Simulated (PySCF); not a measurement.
# C3H4FN (SMILES [H]/N=C(\F)C=C): levels of theory compared

Aim: a comparison of 4 runs (HF/STO-3G, B3LYP/6-31G*, TPSSh/6-31+G*) of C3H4FN. 

Program for the calculation: PySCF 2.14.0.

### 1 Starting point

The species is C3H4FN (9 atoms), meant as a singlet with charge 0. As SMILES, `[H]/N=C(\F)C=C`. Geometry: relaxed at PBE0-D4/def2-TZVP. This is one conformer, not always the lowest.

Bond lengths: C1–C2 1.328 Å, C2–C3 1.457 Å, C3–N4 1.252 Å, C3–F5 1.351 Å, C1–H6 1.083 Å, C1–H7 1.083 Å, C2–H8 1.083 Å, N4–H9 1.018 Å. Angles: C1–C2–C3 123.8°, C2–C3–N4 124.1°, C2–C3–F5 113.6°, N4–C3–F5 122.3°, C1–C2–H8 122.2°, C3–C2–H8 114.0°, C2–C1–H6 120.9°, C2–C1–H7 121.5°, C3–N4–H9 111.7°, H6–C1–H7 117.6°.

### 2 Energy and gradient at HF/STO-3G (run 1)

File input.py:

```python
from pyscf import gto

molecule = gto.M(
    atom=[
    ('C', (-0.024500, 0.153200, -1.566100)),
    ('C', (0.150100, -0.509500, -0.429000)),
    ('C', (-0.020000, 0.085300, 0.889900)),
    ('N', (0.143400, -0.534100, 1.965100)),
    ('F', (-0.376000, 1.387900, 0.854800)),
    ('H', (0.114700, -0.336200, -2.522000)),
    ('H', (-0.310000, 1.198000, -1.573300)),
    ('H', (0.435500, -1.554200, -0.408600)),
    ('H', (-0.024500, 0.063400, 2.772000)),
],
    basis='sto-3g',
    verbose=3,
    max_memory=1860,
)

mf = molecule.RHF()
mf.conv_tol = 1e-10
mf.kernel()
if not mf.converged:
    mf = mf.newton().run(mf.mo_coeff, mf.mo_occ)

e_tot = mf.e_tot
print('Final energy', e_tot)
grad = mf.nuc_grad_method().kernel()
mf.analyze()
```

Started as:

```bash
$ OMP_NUM_THREADS=1 python input.py
```

The program printed:

```text
converged SCF energy = -266.236817060269
[... 13 lines left out ...]
MO #4   energy= -11.0525958966357  occ= 2
[... 4 lines left out ...]
MO #9   energy= -0.827276994273165 occ= 2
[... 4 lines left out ...]
MO #14  energy= -0.554688411415046 occ= 2
[... 4 lines left out ...]
MO #19  energy= -0.311781320437962 occ= 2
[... 4 lines left out ...]
MO #24  energy= 0.653108985899802  occ= 0
[... 4 lines left out ...]
MO #29  energy= 1.08860624933683   occ= 0
[... 10 lines left out ...]
Dipole moment(X, Y, Z, Debye): -0.22867,  0.85666, -0.99445
```

Run time: 2.6 s. Hardware: 1 thread of Intel Xeon at 2.70GHz, shared host; peak memory 0.12 GiB.

### 3 Energy and gradient at B3LYP/6-31G(d) (spherical functions) (run 2)

File run.py:

```python
import pyscf.grad
from pyscf import gto, dft

mol = gto.Mole()
mol.atom = '''
C     -0.046298     0.289506    -2.959500
C      0.283648    -0.962815    -0.810693
C     -0.037795     0.161194     1.681667
N      0.270987    -1.009303     3.713501
F     -0.710537     2.622751     1.615338
H      0.216752    -0.635326    -4.765889
H     -0.585815     2.263892    -2.973106
H      0.822976    -2.937012    -0.772142
H     -0.046298     0.119809     5.238321
'''
mol.unit = 'bohr'
mol.verbose = 4
mol.spin = 0
mol.basis = '6-31g*'
mol.charge = 0
mol.max_memory = 1860
mol.build()

calc0 = dft.RKS(mol)
calc0.xc = 'b3lyp'
calc0.conv_tol = 1e-10
calc0.grids.level = 5
calc0.kernel()
if not calc0.converged:
    calc0 = calc0.newton().run(calc0.mo_coeff, calc0.mo_occ)

energy = calc0.e_tot
print('E = %.10f Eh' % energy)
grad = calc0.Gradients().kernel()
calc0.analyze()
```

Started as:

```bash
$ OMP_NUM_THREADS=1 python run.py
```

The program printed:

```text
PySCF version 2.14.0

[... 104 lines left out ...]
MO #3   energy= -10.3071906954372  occ= 2
[... 14 lines left out ...]
MO #18  energy= -0.294306082337104 occ= 2
[... 14 lines left out ...]
MO #33  energy= 0.587516324669202  occ= 0
[... 14 lines left out ...]
MO #48  energy= 1.19228634539027   occ= 0
[... 14 lines left out ...]
MO #63  energy= 1.96296247489841   occ= 0
[... 14 lines left out ...]
MO #78  energy= 3.1329183676727    occ= 0
[... 90 lines left out ...]
Dipole moment(X, Y, Z, Debye): -0.15351,  0.58569, -1.17909
```

Run time: 27 s. Hardware: 1 thread of Intel Xeon at 2.70GHz, shared host; peak memory 0.8 GiB.

Run 3 isn't shown in full; the table further down has it.

### 4 Energy and gradient at TPSSh/6-31+G(d) (spherical functions) (run 4)

File input.py:

```python
from pyscf import gto, dft

system = gto.Mole()
system.atom = [
    ('C', (-0.024500, 0.153200, -1.566100)),
    ('C', (0.150100, -0.509500, -0.429000)),
    ('C', (-0.020000, 0.085300, 0.889900)),
    ('N', (0.143400, -0.534100, 1.965100)),
    ('F', (-0.376000, 1.387900, 0.854800)),
    ('H', (0.114700, -0.336200, -2.522000)),
    ('H', (-0.310000, 1.198000, -1.573300)),
    ('H', (0.435500, -1.554200, -0.408600)),
    ('H', (-0.024500, 0.063400, 2.772000)),
]
system.verbose = 4
system.spin = 0
system.basis = '6-31+g*'
system.max_memory = 1860
system.charge = 0
system.build()

ks = dft.RKS(system)
ks.xc = 'tpssh'
ks.conv_tol = 1e-10
ks.grids.level = 5
ks.kernel()
if not ks.converged:
    ks = ks.newton().run(ks.mo_coeff, ks.mo_occ)

e_final = ks.e_tot
print(f'total energy: {e_final:.8f} hartree')
grad = ks.nuc_grad_method().kernel()
ks.analyze()
```

Started as:

```bash
$ OMP_NUM_THREADS=1 python input.py
```

The program printed:

```text
PySCF version 2.14.0

[... 108 lines left out ...]
MO #8   energy= -0.786779729471525 occ= 2
[... 17 lines left out ...]
MO #26  energy= 0.0614502265897446 occ= 0
[... 17 lines left out ...]
MO #44  energy= 0.323447184090215  occ= 0
[... 17 lines left out ...]
MO #62  energy= 1.00565156504935   occ= 0
[... 17 lines left out ...]
MO #80  energy= 1.82878460171317   occ= 0
[... 17 lines left out ...]
MO #98  energy= 3.25183694748699   occ= 0
[... 110 lines left out ...]
Dipole moment(X, Y, Z, Debye): -0.12583,  0.48709, -1.29925
```

It took 58 s on 1 thread of Intel Xeon at 2.70GHz, shared host; peak memory 1 GiB.

### 5 Overview of the runs

```tsv
run	level	integration grid	Cartesian functions	energy (Eh)	dipole moment (D)	HOMO energy (eV)	LUMO energy (eV)	wall time
1	HF/STO-3G	–	no	-266.236817	1.33	-8.48	6.12	2.6 s
2	B3LYP/6-31G* (spherical functions)	5	no	-271.278779	1.33	-7.48	-1.20	27 s
3	B3LYP/6-31G* (Cartesian functions)	5	yes	-271.283417	1.33	-7.49	-1.21	32 s
4	TPSSh/6-31+G* (spherical functions)	5	no	-271.300933	1.39	-7.41	-1.91	58 s
```

### 6 What came out

| quantity | value |
| --- | --- |
| run 4: total energy | -271.30093 Eh |
| run 4: dipole moment | 1.39 D |
| run 4: HOMO energy | -7.41 eV |
| run 4: LUMO energy | -1.91 eV |
| run 4: HOMO–LUMO gap | 5.50 eV |
| run 4: largest force on an atom | 1.059 eV/Å |

What this shows: The dipole moment (its size) runs from 1.33 D (B3LYP/6-31G*) to 1.39 D (TPSSh/6-31+G*). The two ends differ in method and basis. The HOMO–LUMO gap runs from 5.50 eV (TPSSh/6-31+G*) to 14.61 eV (HF/STO-3G). Totals of different functionals can't be ranked against each other. In run 1 the basis is minimal, so the values are rough. All runs together took 2 min, the longest 58 s.
